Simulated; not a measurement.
`CC(Cl)Cl` + `C=C` → `C=CC(C)Cl` + HCl at 600 K and 1 bar (formal exchange of groups at a C–Cl bond).

Program: an electronic-structure code. Geometries: PBE0-D4/def2-TZVP. ΔE: electronic, gas phase. CCSD(T)/CBS is the MP2 limit (def2-TZVPP, def2-QZVPP) plus CCSD(T) − MP2 in def2-TZVPP, frozen cores. This one scheme is used for every species. Each species was taken in one conformer, which may not be the lowest.

```tsv
species	CCSD(T)/CBS energy (Eh)	H − E (kJ/mol)	S (J/(mol·K))
`CC(Cl)Cl`	-998.07052	194.8	367.9
`C=C`	-78.48111	161.6	257.2
`C=CC(C)Cl`	-616.18658	319.5	413.4
HCl	-460.38127	35.4	207.2
```

H − E and S are ideal-gas, rigid-rotor, harmonic terms from PBE0-D4/def2-TZVP, for one conformer and one mirror image of each species. 1 Eh = 2625.50 kJ/mol, R = 8.31446 J/(mol·K).

**Question.** By hand: ΔE, ΔH, ΔS and ΔG.

**Answer.** ΔE = (-616.18658) + (-460.38127) − (-998.07052) − (-78.48111) = -0.01622 Eh = -42.6 kJ/mol. Δ(H − E) = 319.5 + 35.4 − 194.8 − 161.6 = -1.5, so ΔH = -44.1 kJ/mol. ΔS = 413.4 + 207.2 − 367.9 − 257.2 = -4.5 J/(mol·K). ΔG = -44.1 − 600 × (-4.5)/1000 = -41.4 kJ/mol.

**Question.** By hand: the equilibrium constant, and the temperature at which ΔG would vanish if ΔH and ΔS stayed fixed.

**Answer.** log₁₀ K = −ΔG/(RT ln 10) = 3.6. ΔG = 0 at ΔH/ΔS = 9800 K, far beyond where these terms or the molecules hold.

The number of gas molecules stays the same, so ΔS is small and ΔH decides. A doubt of 5 kJ/mol in ΔE shifts log₁₀ K by 0.4 here. Other conformers and mirror images would add mixing entropy, several J/(mol·K) or more a flexible species. These are equilibria of isolated gas molecules and say nothing of rates. Largest T1 diagnostic: 0.011 (customary marks: 0.02 for closed shells, 0.045 for open ones).

Wall-clock times of runs on species here (2 to 12 atoms): PBE0-D4/def2-TZVPP single point (4 runs), 0.2 to 3.3 s each; PBE0-D4/def2-TZVP relaxation (4 runs), 0.65 to 30 s each; MP2/def2-QZVPP single point (2 runs), 20 to 28 s each; PBE0-D4/def2-TZVP vibrational analysis (4 runs), 1.5 s to 2.8 min each. They ran on 2 to 4 threads of various AMD EPYC and Arm Neoverse processors (where recorded). Some hosts were shared, and the program was a development build.
